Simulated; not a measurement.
in.yaml

```yaml
crystal:
  periodic: [false, false, false]
  atoms:
    - {symbol: C, position_ang: [0.000000, 0.000000, 0.044733]}
    - {symbol: C, position_ang: [0.000000, 0.000000, -1.155483]}
    - {symbol: H, position_ang: [0.000000, 0.000000, 1.110750]}
basis:
  gaussian: {orbitals: 6-31G}
magnetization: {spin_polarized: false, initial_magnetization: 1}
correlation: {active_space: {window: {electrons: 3, orbitals: 2}, fixed_orbitals: true}}
accuracy: high
output: {forces: true}
```

```sh
$ dft run in.yaml --threads 1 --pin off --events-out ev --progress --plain --max-ram 2393MiB
```

Roughly how long does this take on 1 thread of Intel Xeon, shared host, and how much host memory?

0.3 s wall and 0.16 GiB.

```
456 factors; integrals over basis functions are off by at most 2.4e-9 eV
mean field evaluation 1: about -2069.6267 eV, gradient 1.4e1 eV
mean field evaluation 2: about -2069.6374 eV, gradient 1.4e1 eV
mean field evaluation 4: about -2070.9484 eV, gradient 3.1e0 eV
mean field evaluation 8: about -2070.9898 eV, gradient 3.7e-2 eV
mean field evaluation 16: about -2070.5366 eV, gradient 6.0e-2 eV
mean field evaluation 32: about -2070.9898 eV, gradient 4.0e-8 eV
mean field -2070.98980606 eV, -76.1074716053 hartree, gradient 4.0e-8 eV, S^2 0.750000; 6 other end points of the search recorded, 0 dependent functions left out
reference -2070.98980606 eV, -76.1074716053 hartree; 7, 6 occupied and 13, 14 virtual orbitals, 456 factors
state -2070.98980606 eV, -76.1074716053 hartree
the calculation of the forces begins
WARN: the results are in doubt because the space or a class takes a part of the degenerate orbitals at -11.4749 eV
Total energy: -2070.98980606 eV, -76.1074716053 hartree
Atom 0 at     0.000000     0.000000     0.044733 Å, force     0.000000     0.000000    -0.054866 eV/Å
Atom 1 at     0.000000     0.000000    -1.155483 Å, force    -0.000000    -0.000000     0.635300 eV/Å
Atom 2 at     0.000000     0.000000     1.110750 Å, force     0.000000     0.000000    -0.580434 eV/Å
Dipole moment:    -0.000000    -0.000000     0.156656 e Å
In doubt: the space or a class takes a part of the degenerate orbitals at -11.4749 eV
```

The active space holds one configuration alone, so it describes no static correlation.

Natural occupations: 2.0000 1.0000.

Forces (eV/Å):
```
C    0.000  0.000 -0.055
C    0.000  0.000  0.635
H    0.000  0.000 -0.580
```
